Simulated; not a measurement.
Reactions of C$_{2}$H$_{4}$FNO (`CN=C(O)F`).

Calculated with an electronic-structure code (gas phase, PBE0-D4/def2-TZVP geometries, no zero-point term in ΔE). CCSD(T)/CBS adds triple-zeta CCSD(T) − MP2 to the extrapolated MP2 energy (def2 sets, frozen cores). This one scheme is used for every species, atoms too. Double bonds are as drawn, so ΔE can hold a change between cis and trans. Open shells (•) are unrestricted, without spin–orbit coupling. Spin–orbit coupling would lower the free atoms: a little for C, F, O. One conformer a species, not always the lowest.

Question: Order these by ΔE at CCSD(T)/CBS, lowest first. (Best estimate.)
A. `C/N=C(/O)F` → `[CH2]` (triplet) + `N=C(O)F`
B. `C/N=C(/O)F` + HCl → `C/N=C(/O)Cl` + H–F
C. `C/N=C(/O)F` + H₂O → `CN=C(O)O` + H–F
D. `C/N=C(/O)F` + H₂ → `C/N=C\F` + H₂O
E. `C/N=C(/O)F` + H–F → `CN=C(F)F` + H₂O
F. `C/N=C(/O)F` → 2 C• + F• + 4 H• + N• + O•

Answer: D (-48.6 kJ/mol), C (-16.7 kJ/mol), B (-2.2 kJ/mol), E (+33.6 kJ/mol), A (+405.8 kJ/mol), F (+3595.2 kJ/mol).

Largest T1 diagnostic: 0.013, for `N=C(O)F`.

Wall times of runs on species here (2 to 10 atoms): PBE0-D4/def2-TZVP relaxation (11 runs), 0.15 to 40 s each; PBE0-D4/def2-TZVP vibrational analysis (10 runs), 0.15 s to 3.1 min each. They ran on 2 to 4 threads of various AMD EPYC and Arm Neoverse processors (where recorded). Some hosts were shared with other jobs. The program was a development build.
